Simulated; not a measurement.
A run for the program: U-CCSD(T)/cc-pV(T+d)Z on ClO, 2S+1 = 2, a point of a bond scan (R = 1.738 Å). Files ending in .json are basis or fitting sets from the Basis Set Exchange.

Input:
```yaml
crystal:
  periodic: [false, false, false]
  atoms:
    - {symbol: Cl, position_ang: [-0.00000000, -0.00000000, -0.50551674]}
    - {symbol: O, position_ang: [0.00000000, 0.00000000, 1.23219706]}
basis:
  gaussian:
    orbitals: cc-pV_T+d_Z.json
magnetization: {spin_polarized: true, initial_magnetization: 1}
correlation: {method: ccsd_t, electrons: outside_noble_gas}
scf: {omitted_lower_state_checks: [cluster_reference]}
```

The head of its log:

```
Functional definition: HF
[...]
these checks for a lower state are left out or cut short: cluster_reference
integrals: 0.06 GiB planned
422 factors; integrals over basis functions are off by at most 1.1e-3 eV
mean field: 0.11 GiB planned
mean field evaluation 1: about -14536.3109 eV, gradient 1.8e1 eV
mean field evaluation 2: about -14536.3183 eV, gradient 1.8e1 eV
mean field evaluation 4: about -14538.3100 eV, gradient 3.8e0 eV
mean field evaluation 8: about -14538.9353 eV, gradient 4.3e-1 eV
mean field evaluation 16: about -14538.9579 eV, gradient 3.2e-4 eV
mean field evaluation 32: about -14538.9250 eV, gradient 1.4e0 eV
mean field evaluation 64: about -14535.6422 eV, gradient 2.2e0 eV
mean field evaluation 96: about -14538.9345 eV, gradient 3.6e-1 eV
mean field -14538.95785177 eV, -534.2968461928 hartree, gradient 1.5e-6 eV, S^2 0.834298; 9 other end points of the search recorded, 0 dependent functions left out
6 core orbitals not correlated
reference -14538.95785177 eV, -534.2968461928 hartree; 7, 6 occupied and 56, 57 virtual orbitals, 422 factors
```

Task: Give the final energy of this run.

Result: -534.7293 hartree (reference determinant -534.2968, T1 diagnostic 0.043).
